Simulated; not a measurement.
`CCOC(O)F` → 3 C• + F• + 7 H• + 2 O•  (atomization)

Gas-phase electronic energies from the program, PBE0-D4/def2-TZVP geometries. CBS: MP2 limit from def2 TZ/QZ plus the TZ coupled-cluster correction, frozen cores. This one scheme is used for every species, atoms too. DFT in def2-TZVPP. Open shells (•) are unrestricted, without spin–orbit coupling. Spin–orbit coupling would lower the free atoms: a little for C, F, O. One conformer a species, not always the lowest.

(1) What is ΔE at CCSD(T)/CBS? (Best estimate.)

(2) What do these levels give: PBE0-D4, r2SCAN, PBE0, HF/def2-TZVPP, CCSD/def2-TZVPP, CCSD(T)/def2-TZVPP? (An estimate is asked.)

Largest T1 diagnostic among the species: 0.011.

Results:

(1) Computed: +5115.7 kJ/mol.

(2) Computed: PBE0-D4 5129.0, r2SCAN 5122.8, PBE0 5111.2, HF/def2-TZVPP 3630.4, CCSD/def2-TZVPP 4905.7, CCSD(T)/def2-TZVPP 4986.7 kJ/mol.

The D4 term adds +33.6 kJ/mol with B3LYP and +17.8 kJ/mol with PBE0; it sums over pairs of atoms, weighted by their polarisabilities, and B3LYP, whose exchange is more repulsive, gets the larger term. In def2-TZVPP, CCSD(T) changes the Hartree–Fock value by +1356.4 kJ/mol (the triples alone add +81.0 kJ/mol) and MP2 changes it by +1467.1 kJ/mol; breaking electron pairs costs correlation energy, which Hartree–Fock lacks.

B3LYP here is the variant with VWN-RPA as its local correlation; programs differ in this.

For atomizations the MP2-based limit and the directly extrapolated one differ by several kJ/mol either way, and by 10 to 25 for some Ge, Se and Sn compounds, so smaller differences from it don't rank the levels.

Wall-clock times of runs on species here (13 atoms): PBE0-D4/def2-TZVPP single point, 1.4 s; CCSD(T)/def2-TZVPP single point, 3.7 s; PBE0-D4/def2-TZVP relaxation, 6 s. They ran on one NVIDIA H100 GPU, with 2 threads of AMD EPYC 7R13. The hosts and some GPUs were shared with other jobs. The program was a development build.
